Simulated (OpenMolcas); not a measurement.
**quartet CF, step by step**

We compute a series of 9 runs (ROHF/cc-pVTZ, CASSCF(11,8)/cc-pVTZ, CASPT2(11,8)/cc-pVTZ, CASPT2[IPEA 0](11,8)/cc-pVTZ, SC-NEVPT2(11,8)/cc-pVTZ, PC-NEVPT2(11,8)/cc-pVTZ, MC-PDFT[tPBE](11,8)/cc-pVTZ, MC-PDFT[ftPBE](11,8)/cc-pVTZ, and more) of quartet CF. 

The calculation is run with OpenMolcas 26.06.

## (1) The molecule

CF: 2 atoms, total charge 0, spin state quartet. SMILES of the parent species: `[C]F`. The shape is that of a PBE0-D4/def2-TZVP optimisation. That shape belongs to the parent species and isn't relaxed for this state.

Bond lengths: C1–F2 1.268 Å.

## (2) A single-point energy at ROHF/cc-pVTZ (run 1)

Contents of mol.xyz:

```xyz
2

C      0.000000     0.000000     0.003080
F      0.000000     0.000000     1.271320
```

Contents of step1.inp:

```
* CF Hartree-Fock

&GATEWAY
 BASLIB
 $CurrDir
 COORD
 mol.xyz
 BASIS
 cc-pVTZ
 GROUP
 NoSym

&SEWARD

&SCF
 UHF
 SPIN
 4
 PRORBITALS
 0

&RASSCF
 FILEORB
 $Project.UnaOrb
 SPIN
 4
 NACTEL
 3 0 0
 INACTIVE
 6
 RAS2
 3
 OUTORBITALS
 Canonical
 ORBLISTING
 Nothing
```

The basis set cc-pVTZ is read from a file made from the Basis Set Exchange's data (not shown).

Launch:

```
$ export MOLCAS_MEM=1860
$ pymolcas step1.inp > step1.log
```

The program printed:

```text
--- Start Module: gateway ---
[...]
--- Stop Module: gateway /rc=_RC_ALL_IS_WELL_ ---
[...]
      Basis functions           60
[...]
--- Start Module: scf ---
[...]
       Convergence after  16 Iterations
[...]
::    Total SCF energy                               -137.1408912227
[...]
      Total spin, S                                     1.5014890817
[...]
--- Stop Module: scf /rc=_RC_ALL_IS_WELL_ ---
[...]
--- Start Module: rasscf ---
[...]
      Number of active orbitals                  3
[...]
      Spin quantum number                      1.5
[...]
      Active orbitals                            3
[...]
      Number of CSFs                             1
[...]
      Number of root(s) required                 1
[...]
      Convergence after  7 iterations
[...]
      printout of CI-coefficients larger than  0.05 for root  1
      energy=    -137.137846
      conf/sym  111     Coeff  Weight
             1  uuu   1.00000 1.00000
      Natural orbitals and occupation numbers for root  1
      sym 1:   1.000000   1.000000   1.000000
      ************************************************************************************************************************
      *                                                    Final results                                                     *
[...]
::    RASSCF root number  1 Total energy:   -137.13784565
[...]
      Total electronic charge=   15.000000
      Total            charge=   -0.000000
[...]
      Dipole Moment (debye):
      Origin of the operator (angstrom)=    0.0000    0.0000    0.7804
                   X= -7.9775E-10               Y= -9.3274E-09               Z= -9.5005E-01           Total=  9.5005E-01
      Quadrupole Moment (debye*angstrom):
[...]
--- Stop Module: rasscf /rc=_RC_ALL_IS_WELL_ ---
[...]
```

It took 5.4 s on 1 thread of Intel Xeon Platinum 8259CL at 2.50GHz (Skylake/Cascade Lake), shared host; peak memory 0.4 GiB.

## (3) The energy at CASSCF(11,8)/cc-pVTZ (run 2)

mol.xyz is that of step 2.

Contents of step2.inp:

```
* CF CASSCF

&GATEWAY
 BASLIB=$CurrDir
 COORD=mol.xyz
 BASIS=cc-pVTZ
 GROUP=NoSym

&SEWARD

&RASSCF
 FILEORB=$CurrDir/step1.RasOrb
 SPIN=4
 NACTEL=11 0 0
 INACTIVE=2
 RAS2=8
 ORBLISTING=Nothing
 ORBAPPEAR=Compact
```

The basis set cc-pVTZ is read from a file made from the Basis Set Exchange's data (not shown).

Launch:

```
$ export MOLCAS_MEM=1860
$ pymolcas step2.inp > step2.log
```

The program printed:

```text
--- Start Module: gateway ---
[...]
--- Stop Module: gateway /rc=_RC_ALL_IS_WELL_ ---
--- Start Module: seward ---
[...]
      Basis functions           60
--- Stop Module: seward /rc=_RC_ALL_IS_WELL_ ---
[...]
--- Start Module: rasscf ---
[...]
      Number of active orbitals                  8
[...]
      Spin quantum number                      1.5
[...]
      Active orbitals                            8
[...]
      Number of CSFs                           504
[...]
      Number of root(s) required                 1
[...]
 ###    WARNING: Large orbital rotation.                                     ###
 ###############################################################################
      Molecular orbital  10 of symmetry 1 MO space 2  weight is    0.042674
[...]
 ###    WARNING: Large orbital rotation.                                     ###
 ###############################################################################
      Molecular orbital  14 of symmetry 1 MO space 3  weight is    0.250464
[...]
      Convergence after 10 iterations
[...]
      printout of CI-coefficients larger than  0.05 for root  1
      energy=    -137.171709
      conf/sym  11111111     Coeff  Weight
             1  2222uuu0   0.99207 0.98420
           100  2022uuu2   0.07546 0.00569
      Natural orbitals and occupation numbers for root  1
      sym 1:   1.999568   1.978762   1.996189   1.996189   1.001010   1.003472   1.003472   0.021338
      ************************************************************************************************************************
      *                                                    Final results                                                     *
[...]
::    RASSCF root number  1 Total energy:   -137.17170889
[...]
      Total electronic charge=   15.000000
      Total            charge=   -0.000000
[...]
      Dipole Moment (debye):
      Origin of the operator (angstrom)=    0.0000    0.0000    0.7804
                   X= -8.9991E-13               Y=  7.1382E-14               Z= -6.7709E-01           Total=  6.7709E-01
      Quadrupole Moment (debye*angstrom):
[...]
--- Stop Module: rasscf /rc=_RC_ALL_IS_WELL_ ---
[...]
```

Wall time 4.5 s (1 thread of Intel Xeon Platinum 8259CL at 2.50GHz (Skylake/Cascade Lake), shared host); peak memory 0.4 GiB.

## (4) A single-point energy at CASPT2(11,8)/cc-pVTZ (run 3)

mol.xyz is that of step 3.

Contents of step3.input:

```
>>> EXPORT MOLCAS_PRINT=2

&GATEWAY
 BasLib=$CurrDir
 Coord=mol.xyz
 Basis=cc-pVTZ
 Group=NoSym

&SEWARD

&RASSCF
 FileOrb=$CurrDir/step2.RasOrb
 Spin=4
 Nactel=11 0 0
 Inactive=2
 Ras2=8
 OrbListing=Nothing
 OrbAppear=Compact

&CASPT2
 IPEA=0.25
 Imaginary=0.1
 Frozen=2
```

The basis set cc-pVTZ is read from a file made from the Basis Set Exchange's data (not shown).

Launch:

```
$ export MOLCAS_MEM=1860
$ pymolcas step3.input > step3.log
```

The program printed:

```text
--- Start Module: gateway ---
[...]
--- Stop Module: gateway /rc=_RC_ALL_IS_WELL_ ---
[...]
      Basis functions           60
[...]
--- Start Module: rasscf ---
[...]
      Number of active orbitals                  8
[...]
      Spin quantum number                      1.5
[...]
      Active orbitals                            8
[...]
      Number of CSFs                           504
[...]
      Number of root(s) required                 1
[...]
      Convergence after  8 iterations
[...]
      printout of CI-coefficients larger than  0.05 for root  1
      energy=    -137.171709
      conf/sym  11111111     Coeff  Weight
             1  2222uuu0  -0.99207 0.98419
           100  2022uuu2  -0.07546 0.00569
      Natural orbitals and occupation numbers for root  1
      sym 1:   1.999568   1.978760   1.996189   1.996189   1.001010   1.003473   1.003473   0.021340
      ************************************************************************************************************************
      *                                                    Final results                                                     *
[...]
::    RASSCF root number  1 Total energy:   -137.17170889
[...]
      Total electronic charge=   15.000000
      Total            charge=   -0.000000
[...]
      Dipole Moment (debye):
      Origin of the operator (angstrom)=    0.0000    0.0000    0.7804
                   X= -1.4620E-12               Y=  3.8889E-13               Z= -6.7702E-01           Total=  6.7702E-01
      Quadrupole Moment (debye*angstrom):
[...]
--- Stop Module: rasscf /rc=_RC_ALL_IS_WELL_ ---
[...]
--- Start Module: caspt2 ---
[...]
 ###    WARNING: User changed nr of frozen orbitals.                         ###
 ###############################################################################
[...]
      E2 (Variational):          -0.2851510597
      Total energy:            -137.4568599541
[...]
      Reference weight:           0.94673
[...]
::    CASPT2 Root  1     Total energy:   -137.45685995
[...]
--- Stop Module: caspt2 /rc=_RC_ALL_IS_WELL_ ---
[...]
```

It took 5.4 s on 1 thread of Intel Xeon Platinum 8259CL at 2.50GHz (Skylake/Cascade Lake), shared host; peak memory 0.4 GiB.

Runs 4 to 8 aren't shown in full; the table further down has their settings and results.

## (5) A single-point energy at MRCI(11,8)/cc-pVTZ (run 9)

mol.xyz is that of step 4.

Contents of step9.input:

```
* CF MRCI
>>> EXPORT MOLCAS_PRINT=2

&GATEWAY
  BasLib
  $CurrDir
  Coord
  mol.xyz
  Basis
  cc-pVTZ
  Group
  NoSym

&SEWARD

&RASSCF
  FileOrb
  $CurrDir/step2.RasOrb
  Spin
  4
  Nactel
  11 0 0
  Inactive
  2
  Ras2
  8
  OrbListing
  Nothing
  OrbAppear
  Compact

&MOTRA
  LumOrb
  Frozen
  2

&GUGA
  Electrons
  11
  Spin
  4
  Inactive
  0
  Active
  8
  CIAll
  1

&MRCI
  SDCI
```

The basis set cc-pVTZ is read from a file made from the Basis Set Exchange's data (not shown).

Launch:

```
$ export MOLCAS_MEM=1860
$ pymolcas step9.input > step9.log
```

The program printed:

```text
--- Start Module: gateway ---

                                              &GATEWAY

                       available to each process: 1.9 GB of memory, 1 thread

 Basis Set     1 Label: C.CC-PVTZ
 Basis set is read from library:.
 basistype.tbl is not found

 Basis Set     2 Label: F.CC-PVTZ
 Basis set is read from library:.
 basistype.tbl is not found

++    Symmetry information:
      ---------------------

                    Character Table for C1

                             E
                    a        1  x, y, xy, Rz, z, xz, Ry, yz, Rx, I
--

++    Basis set information:
      ----------------------

      Basis set label: C.CC-PVTZ.........

[... 167 lines left out ...]
      Convergence after  8 iterations
[... 11 lines left out ...]
      energy=    -137.171709
[... 8 lines left out ...]
      *                                                    Final results                                                     *
[... 16 lines left out ...]
      Final state energy(ies):
[... 32 lines left out ...]
      Dipole Moment (debye):
[... 39 lines left out ...]
      *** WARNING: Default frozen orbitals is overwritten by user input.
[... 645 lines left out ...]
      ENERGY CONVERGENCE THRESHOLD  1.00E-08
[... 683 lines left out ...]
         LOWEST REFERENCE CI ROOTS:
                      ROOT      1              2              3
                    ENERGY  -137.17170889  -136.86344586  -136.86344586
 CSF NR    1 CASE 01113333    -0.000022       0.000000       0.000000
           2      01131333     0.000000       0.000000      -0.000012
[... 501 lines of this table left out ...]
         504      33331110     0.992066       0.000000       0.000000

 ROOT NR  1 IS USED AS START VECTOR.

 ------------------------------------------------------------
    MR SDCI CALCULATION.
 ------------------------------------------------------------

          CONVERGENCE STATISTICS:
 ITER NVEC     ENERGIES    LOWERING RESIDUAL SEL.WGT CPU(S) CPU TOT
    1    1   -137.17170889          1.48E+00  1.000    13.3    13.3
    2    2   -137.44479442-2.73E-01 2.80E-01  0.952    50.4    63.7
    3    3   -137.45537401-1.06E-02 8.35E-02  0.949    56.9   120.6
    4    4   -137.45652497-1.15E-03 3.12E-02  0.946    55.8   176.5
```

It took 3.5 min on 1 thread of Intel Xeon Platinum 8259CL at 2.50GHz (Skylake/Cascade Lake), shared host.

The run was cut off at its time limit.

## (6) The series

| run | level | active rule | inactive | energy (Eh) | dipole moment (D) of the reference | wall time |
| --- | --- | --- | --- | --- | --- | --- |
| 1 | ROHF/cc-pVTZ | – | – | -137.137846 | 0.95 | 5.4 s |
| 2 | CASSCF(11,8)/cc-pVTZ | full valence | 2 | -137.171709 | 0.68 | 4.5 s |
| 3 | CASPT2(11,8)/cc-pVTZ | full valence | 2 | -137.456860 | 0.68 | 5.4 s |
| 4 | CASPT2[IPEA 0](11,8)/cc-pVTZ | full valence | 2 | -137.461278 | 0.68 | 5.1 s |
| 5 | SC-NEVPT2(11,8)/cc-pVTZ | full valence | 2 | -137.430525 | 0.68 | 6.6 s |
| 6 | PC-NEVPT2(11,8)/cc-pVTZ | full valence | 2 | -137.434625 | 0.68 | 5.7 s |
| 7 | MC-PDFT[tPBE](11,8)/cc-pVTZ | full valence | 2 | -137.525157 | 0.68 | 4.5 s |
| 8 | MC-PDFT[ftPBE](11,8)/cc-pVTZ | full valence | 2 | -137.569657 | 0.68 | 5.1 s |
| 9 | MRCI(11,8)/cc-pVTZ | full valence | 2 | timeout | – | 3.5 min |

## (7) Summary of results

| quantity | value |
| --- | --- |
| run 8, MC-PDFT[ftPBE](11,8)/cc-pVTZ: total energy | -137.56966 Eh |
| run 8, MC-PDFT[ftPBE](11,8)/cc-pVTZ: dipole moment (CASSCF density) | 0.68 D |

What this shows: Below the ROHF energy at the same shape and in the same basis (cc-pVTZ): CASSCF(11,8) -33.9 mEh; CASPT2(11,8) -319.0 mEh; CASPT2[IPEA 0](11,8) -323.4 mEh; SC-NEVPT2(11,8) -292.7 mEh; PC-NEVPT2(11,8) -296.8 mEh. Active-space methods hold only the correlation inside their space unless a perturbation or CI step follows. All runs together took 4.2 min, the longest 3.5 min. 1 of the 9 runs did not end normally.
